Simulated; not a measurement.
Calculated with an electronic-structure code (gas phase, PBE0-D4/def2-TZVP geometries, no zero-point term in ΔE). CCSD(T)/CBS adds triple-zeta CCSD(T) − MP2 to the extrapolated MP2 energy (def2 sets, frozen cores). This one scheme is used for every species. Functionals use def2-TZVPP. HSE06 is defined as in plane-wave codes. One conformer a species, not always the lowest.

Reaction (formal hydrolysis of a C–F bond): `C=C=CCF` + H₂O → `C=C=CCO` + H–F

(1) Is it downhill or uphill in electronic energy at CCSD(T)/CBS, and by how much? (Estimate.)

(2) What do these levels give: LDA (SPW92), PBE-D4, HSE06-D4, ωB97X-V, ωB97M-V, PBE-QIDH, r2SCANh, LC-ωPBE, RPA@PBE/def2-TZVPP, CCSD/def2-SVP, HF/def2-TZVPP, MP2/def2-QZVPP? (Best estimate.)

Largest T1 diagnostic among the species: 0.012.

## Answers

(1) The program gave: Nearly level: ΔE = -0.1 kcal/mol.

(2) The calculation gave: LDA (SPW92) -0.3, PBE-D4 0.5, HSE06-D4 0.2, ωB97X-V 1.1, ωB97M-V 1.0, PBE-QIDH -0.3, r2SCANh 1.0, LC-ωPBE 1.0, RPA@PBE/def2-TZVPP 0.5, CCSD/def2-SVP 0.0, HF/def2-TZVPP 2.3, MP2/def2-QZVPP -1.0 kcal/mol.

Leaving LDA and LC-ωPBE aside and taking each functional with its dispersion term where it has one, the values, not all of them listed here, spread over 2.0 kcal/mol, from PBE-QIDH to B97M-V. LDA lies −1.2 kcal/mol from PBE without D4. In def2-TZVPP, CCSD(T) changes the Hartree–Fock value by −2.4 kcal/mol (the triples alone add −0.3 kcal/mol) and MP2 changes it by −3.4 kcal/mol.

Wall times of runs on species here (2 to 11 atoms): PBE0-D4/def2-TZVPP single point (4 runs), 0.15 to 2 s each on 2 to 4 threads; LC-wPBE/def2-TZVPP single point (2 runs), 1.7 to 1.9 s each on 4 threads; wB97M-V/def2-TZVPP single point (4 runs), 0.55 to 8 s each on 2 to 4 threads; CCSD(T)/def2-TZVPP single point (4 runs), 0.25 s to 1.7 min each on 2 to 4 threads. The processor wasn't recorded. The program was a development build.
